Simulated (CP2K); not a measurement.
# SiH3F (SMILES F[SiH3]): PBE/def2-TZVPP

Aim: the energy change on altering one bond length of SiH3F at PBE/def2-TZVPP, from 2 runs. 

The calculation is run with CP2K 2026.2.

5 further runs of the same task are left out: 3 that didn't finish, 2 set aside as unsound or not needed.

## Step 1: The system as given

SiH3F has 5 atoms, charge 0, and is taken as a singlet. As SMILES, `F[SiH3]`. Geometry: relaxed at PBE0-D4/def2-TZVP.

Bond lengths: F1–Si2 1.600 Å, Si2–H3 1.482 Å, Si2–H4 1.482 Å, Si2–H5 1.482 Å. Angles: F1–Si2–H3 108.3°, F1–Si2–H4 108.3°, F1–Si2–H5 108.3°, H3–Si2–H4 110.6°, H3–Si2–H5 110.6°, H4–Si2–H5 110.6°.

## Step 2: The energy at PBE/def2-TZVPP

job.inp

```
&FORCE_EVAL
   METHOD QUICKSTEP
   &DFT
      BASIS_SET_FILE_NAME ./def2_tzvpp.basis
      POTENTIAL_FILE_NAME POTENTIAL
      ! Quickstep
      &QS
         METHOD GAPW
         EPS_DEFAULT 1.0E-10
      &END
      &MGRID
         CUTOFF 280
         REL_CUTOFF 50
         NGRIDS 4
      &END
      ! cluster boundary conditions
      &POISSON
         PERIODIC NONE
         POISSON_SOLVER MULTIPOLE
      &END
      &SCF
         SCF_GUESS ATOMIC
         EPS_SCF 1.0E-06
         MAX_SCF 40
         &OT
            MINIMIZER DIIS
            PRECONDITIONER FULL_ALL
         &END
         &OUTER_SCF
            EPS_SCF 1.0E-06
            MAX_SCF 10
         &END
      &END
      &XC
         &XC_FUNCTIONAL
            &GGA_X_PBE
            &END
            &GGA_C_PBE
            &END
         &END
      &END
      &PRINT
         &MOMENTS
            PERIODIC F
            REFERENCE COM
            MAX_MOMENT 1
         &END
         &MO_CUBES
            NLUMO 3
            NHOMO -1
            WRITE_CUBE F
         &END
         &LOWDIN ON
         &END
         &HIRSHFELD OFF
         &END
         &MO_MOLDEN ON
            NDIGITS 8
            NLUMO 3
         &END
      &END
   &END
   &SUBSYS
      &CELL
         ABC 9.2 9.4 9.3
         PERIODIC NONE
      &END
      &COORD
         F      3.522450     4.875050     5.800850
         Si     4.840350     4.692950     4.912150
         H      4.429250     4.519650     3.499150
         H      5.565650     3.494350     5.394450
         H      5.677550     5.905650     5.066250
      &END
      &KIND F
         BASIS_SET def2-TZVPP
         POTENTIAL ALL
         LEBEDEV_GRID 194
         RADIAL_GRID 100
      &END
      &KIND Si
         BASIS_SET def2-TZVPP
         POTENTIAL ALL
         LEBEDEV_GRID 194
         RADIAL_GRID 100
      &END
      &KIND H
         BASIS_SET def2-TZVPP
         POTENTIAL ALL
         LEBEDEV_GRID 194
         RADIAL_GRID 100
      &END
   &END
&END
&GLOBAL
   PROJECT job
   RUN_TYPE ENERGY
   PRINT_LEVEL MEDIUM
&END
```

Started as:

```sh
$ OMP_NUM_THREADS=1 cp2k.psmp -i job.inp > job.out 2>&1
```

What it wrote (excerpt; [...] marks lines left out):

```text
CP2K| version string:                                       CP2K version 2026.2
[...]
 GLOBAL| Method name                                                        CP2K
[...]
 GLOBAL| Run type                                                         ENERGY
[...]
 DFT| Spin restricted Kohn-Sham (RKS) calculation                            RKS
 DFT| Multiplicity                                                             1
[...]
 DFT| Charge                                                                   0
[...]
 FUNCTIONAL| GGA_X_PBE:
[...]
 FUNCTIONAL| GGA_C_PBE:
[...]
 QS| Method:                                                                GAPW
[...]
 QS| Density cutoff [a.u.]:                                                140.0
[...]
 QS| Relative density cutoff [a.u.]:                                        25.0
[...]
                             - Atoms:                                          5
[...]
                             - Spherical basis functions:                    115
[...]
 Number of electrons:                                                         26
[...]
     1 OT DIIS     0.15E+00    0.9     0.17018623      -385.5798501157 -3.86E+02
[...]
     5 OT DIIS     0.15E+00    0.9     0.00000017      -390.9860052346 -2.27E-10
  *** SCF run converged in     5 steps ***
[...]
  Overlap energy of the core charge distribution:               0.00000013501092
  Self energy of the core charge distribution:               -234.45521880613390
  Core Hamiltonian energy:                                   -164.97633885015233
  Hartree energy:                                              58.07044762586693
  Exchange-correlation energy:                                -10.43792139002807
[...]
 WARNING : did not converge in ot_eigensolver
 number of iterations          299  exceeded maximum
 current gradient / target gradient   4.4318549708462408E-004  /    1.0000000000000001E-005
[...]
                     Mulliken Population Analysis
 #  Atom  Element  Kind  Atomic population                           Net charge
       1     F        1          9.286193                             -0.286193
       2     Si       2         13.524639                              0.475361
       3     H        3          1.062377                             -0.062377
       4     H        3          1.063417                             -0.063417
       5     H        3          1.063373                             -0.063373
 # Total charge                             26.000000                  0.000000
[...]
  Dipole moment [Debye]
    X=  0.9663355E+00 Y= -0.1330913E+00 Z= -0.6537644E+00  Total=      1.1742766
[...]
 WARNING : did not converge in ot_eigensolver
 number of iterations          299  exceeded maximum
 current gradient / target gradient   4.4317878684744795E-004  /    1.0000000000000001E-005
[...]
 HOMO - LUMO gap [eV] :    7.281264
 ENERGY| Total FORCE_EVAL ( QS ) energy [hartree]           -390.986005234595780
[...]
```

It took 46 s on 1 thread of Arm Neoverse V1, shared host; peak memory 0.48 GiB.

## Step 3: The distorted shape at the same level

run.inp

```
&global
 project run
 run_type ENERGY
 print_level MEDIUM
&end global
&force_eval
 method QUICKSTEP
 &dft
  basis_set_file_name ./def2_tzvpp.basis
  potential_file_name POTENTIAL
  charge 0
  multiplicity 1
  &qs
   method GAPW
   eps_default 1.0E-10
  &end qs
  ! real-space grids
  &mgrid
   cutoff 280
   rel_cutoff 50
   ngrids 4
  &end mgrid
  &poisson
   periodic NONE
   poisson_solver MULTIPOLE
  &end poisson
  &scf
   scf_guess ATOMIC
   eps_scf 1.0E-07
   max_scf 40
   &ot ON
    minimizer CG
    preconditioner FULL_SINGLE_INVERSE
   &end ot
   &outer_scf
    eps_scf 1.0E-07
    max_scf 10
   &end outer_scf
  &end scf
  &xc
   &xc_functional
    &gga_x_pbe
    &end gga_x_pbe
    &gga_c_pbe
    &end gga_c_pbe
   &end xc_functional
  &end xc
  &print
   &moments
    periodic F
    reference COM
    max_moment 1
   &end moments
   &mo_cubes
    nlumo 3
    nhomo -1
    write_cube F
   &end mo_cubes
   &lowdin ON
   &end lowdin
   &hirshfeld OFF
   &end hirshfeld
   &mo_molden ON
    ndigits 8
    nlumo 3
   &end mo_molden
  &end print
 &end dft
 &subsys
  ! box in angstrom
  &cell
   abc [angstrom] 9.2 9.4 11
   periodic NONE
  &end cell
  &coord
   UNIT bohr
   F     -1.4763882     0.7006424     4.8256651
   Si     1.0140818     0.3565233     3.1462655
   H     -0.6950413    -0.3639613    -2.7281976
   H      2.3847002    -1.9085024     4.0576804
   H      2.5961606     2.6481942     3.4374723
  &end coord
  &topology
   &center_coordinates
   &end center_coordinates
  &end topology
  &kind F
   basis_set def2-TZVPP
   potential ALL
   lebedev_grid 194
   radial_grid 100
  &end kind
  &kind Si
   basis_set def2-TZVPP
   potential ALL
   lebedev_grid 194
   radial_grid 100
  &end kind
  &kind H
   basis_set def2-TZVPP
   potential ALL
   lebedev_grid 194
   radial_grid 100
  &end kind
 &end subsys
&end force_eval
```

Started as:

```sh
$ OMP_NUM_THREADS=1 cp2k.psmp -i run.inp > run.out 2>&1
```

What it wrote (excerpt; [...] marks lines left out):

```text
CP2K| version string:                                       CP2K version 2026.2
[...]
 GLOBAL| Method name                                                        CP2K
[...]
 GLOBAL| Run type                                                         ENERGY
[...]
 DFT| Spin restricted Kohn-Sham (RKS) calculation                            RKS
 DFT| Multiplicity                                                             1
[...]
 DFT| Charge                                                                   0
[...]
 FUNCTIONAL| GGA_X_PBE:
[...]
 FUNCTIONAL| GGA_C_PBE:
[...]
 QS| Method:                                                                GAPW
[...]
 QS| Density cutoff [a.u.]:                                                140.0
[...]
 QS| Relative density cutoff [a.u.]:                                        25.0
[...]
                             - Atoms:                                          5
[...]
                             - Spherical basis functions:                    115
[...]
 Number of electrons:                                                         26
[...]
     1 OT CG       0.80E-01    1.1     0.53065328      -383.0625518639 -3.83E+02
[...]
    13 OT CG       0.31E-03    1.0     0.00000008      -390.8333665100  1.14E-13
  *** SCF run converged in    13 steps ***
[...]
  Overlap energy of the core charge distribution:               0.00000010054115
  Self energy of the core charge distribution:               -234.45521880613390
  Core Hamiltonian energy:                                   -165.23872416674911
  Hartree energy:                                              58.35768011744724
  Exchange-correlation energy:                                -10.27105797677400
[...]
                     Mulliken Population Analysis
 #  Atom  Element  Kind  Atomic population                           Net charge
       1     F        1          9.238777                             -0.238777
       2     Si       2         13.571871                              0.428129
       3     H        3          1.145318                             -0.145318
       4     H        3          1.022219                             -0.022219
       5     H        3          1.021814                             -0.021814
 # Total charge                             26.000000                 -0.000000
[...]
 HOMO - LUMO gap [eV] :    1.402915
 ENERGY| Total FORCE_EVAL ( QS ) energy [hartree]           -390.833366510039127
[...]
```

Run time: 9.1 min. Hardware: 1 thread of Arm Neoverse V1, shared host; peak memory 0.56 GiB.

## Step 4: What came out

Level: PBE/def2-TZVPP.

```
                                                          quantity          value
                                         first shape: total energy  -390.98601 Eh
                                        first shape: dipole moment         1.17 D
                                          first shape: HOMO energy       -8.30 eV
                                          first shape: LUMO energy       -1.01 eV
                                        first shape: HOMO–LUMO gap        7.28 eV
                                     distorted shape: total energy  -390.83337 Eh
                                    distorted shape: dipole moment         2.33 D
                                      distorted shape: HOMO energy       -5.91 eV
                                      distorted shape: LUMO energy       -4.51 eV
                                    distorted shape: HOMO–LUMO gap        1.40 eV
energy change with the Si2–H3 bond stretched from 1.482 to 3.260 Å       4.154 eV
```

One bond (distorted shape) is far stretched, which a spin-restricted single reference describes badly; a broken-symmetry solution may lie lower. With the Si2–H3 bond stretched from 1.482 to 3.260 Å the energy rises by 4.15 eV (96 kcal/mol). The first shape isn't relaxed at this level, so the change isn't measured from a minimum. A restricted reference can't describe the breaking bond well at this length.
